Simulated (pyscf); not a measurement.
O=Cr(=O)=O (SMILES [O]=[Cr](=[O])=[O]) + H₃C–OH (SMILES CO) -> H₃C–O–Cr(=O)(=O)–OH (SMILES C[O][Cr](=[O])(=[O])[OH]), an addition across a multiple bond or ene-type step (singlet surface; H–O broken, Cr–O, H–O formed). Single points on ωB97X-D3(BJ)/def2-SVP structures (PySCF, gas phase). Energies in eV from the separated reactants.

AM1 to PM7: differences of heats of formation from MOPAC, which are fitted to 298 K values and so differ in kind from electronic energies by zero-point and thermal terms. 

Quick PM6 single points give ΔE‡ = -0.24 eV and ΔE = -2.59 eV. What does ωB97M-D3(BJ)/def2-TZVP give, and how far is the quick result from it?

ωB97M-D3(BJ)/def2-TZVP gives ΔE‡ = -0.76 eV and ΔE = -2.67 eV. PM6 lies 0.51 eV over it in the barrier and 0.08 eV over it in the reaction energy, so on this step it does not hold to within 0.13 eV. ωB97M-D3(BJ)/def2-TZVP has limits of its own. On the reactant side the descent ends in an adduct with a Cr–O contact, 2.04 eV under the separated species and 1.20 eV under the saddle at ωB97X-D3(BJ)/def2-TZVP. At ωB97M-D3(BJ) the saddle lies under the separated reactants, which points to a path from their complex (located at ωB97X-D3(BJ) alone). What is counted as formed (Cr–O) is already present as a longer contact in the reactant adduct; forming that adduct is a step of its own. This is the saddle that the search found; another between the same sides may lie lower.
